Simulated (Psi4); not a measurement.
Pair of molecules, SMILES C=C with SMILES C=O (the first has 6 atoms); geometry from B3LYP-D3(BJ)/def2-TZVP, rigid monomers moved along the line of their centres of mass till C2···C7 is 4.55 Å.
(charge 0, multiplicity 1):
```tsv
atom	x (Å)	y (Å)	z (Å)
C	-0.6414	-0.4697	0.3149
C	0.2091	0.5451	0.2464
H	-0.3536	-1.4234	0.7403
H	-1.6558	-0.3890	-0.0569
H	-0.0744	1.4980	-0.1843
H	1.2247	0.4600	0.6134
C	0.0702	0.1105	4.7750
O	0.9625	-0.6037	5.1397
H	0.2272	1.1819	4.5477
H	-0.9655	-0.2574	4.6472
```

Level of theory: SAPT0/jun-cc-pV(D+d)Z run with Psi4 1.11.

Task: Which attractive term is largest, and how does the interaction split up?

Result: electrostatics -0.53, exchange 0.08, induction -0.04, dispersion -0.23, total -0.72 kcal/mol; the largest attraction is electrostatics.
